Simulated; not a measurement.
**One elementary step**

Start structure (C3H5NO, closed shell), relaxed at PBE0-D4/def2-TZVP:

```tsv
atom	x (Å)	y (Å)	z (Å)
H1	-0.4433	-0.0394	1.5375
N2	0.4853	-0.4096	1.3540
C3	0.8922	-0.3947	0.0854
H4	1.8863	-0.7929	-0.0977
C5	0.1448	0.0803	-0.9547
C6	-1.1655	0.6101	-0.7461
O7	-1.7305	0.6895	0.3429
H8	1.0687	-0.7681	2.0851
H9	0.5538	0.0544	-1.9549
H10	-1.6916	0.9703	-1.6515
```

The step: C₃H₅NO (NC=CC=O) → C₃H₅NO (N=CC=CO); bonds formed: H1–O7; bonds broken: H1–N2. Program: an electronic-structure code. Basis: def2-TZVPP and def2-QZVPP. Cores are frozen in the correlated methods. Extrapolation: Hartree–Fock as exp(−7.88 √X), correlation as X^−2.97. Energies below are by CCSD(T) at an estimated basis limit (MP2 extrapolated from triple and quadruple zeta, plus CCSD(T) − MP2 in triple zeta).

Task: What are the electronic barrier and the energy of the step, from the start structure to the end structure? (An estimate is asked for; the value comes from the calculation.)

Result: Computed: Barrier 36.7 kJ/mol; step energy 24.6 kJ/mol (uphill); reverse barrier, their difference, 12.1 kJ/mol. Barrier and step energy count from the start structure, the reverse barrier from the end structure.

The saddle point: One imaginary mode of 1009i cm⁻¹.
```csv
pair,start (Å),saddle (Å),end (Å)
H1–O7,1.90,1.16,1.02
H1–N2,1.02,1.32,1.59
```

Zero-point energy (harmonic, PBE0-D4): ZPE is 210.4 kJ/mol at the start and 200.8 kJ/mol at the saddle, so the barrier goes from 36.7 to 27.1 kJ/mol.

First-order rate constant out of the start structure at 898 K by transition-state theory, with harmonic vibrational free energies alone and no tunnelling: ΔA‡ = 40.0 kJ/mol, so k = (kB T/h) exp(−ΔA‡/kB T) ≈ 10^11 s⁻¹ (an order of magnitude at best: rotation, the number of equivalent paths and anharmonicity are left out).

T1 diagnostic: at most 0.019.

For scale, one of the runs: CCSD(T)/def2-TZVPP, 225 basis functions, launched by `dft run in.yaml --threads 4 --pin off --events-out ev --progress --plain --max-ram 9574MiB`. Hardware: 4 CPU threads of an Intel Xeon Platinum 8375C, shared host. Wall time 51 s; peak host memory 4 GiB.
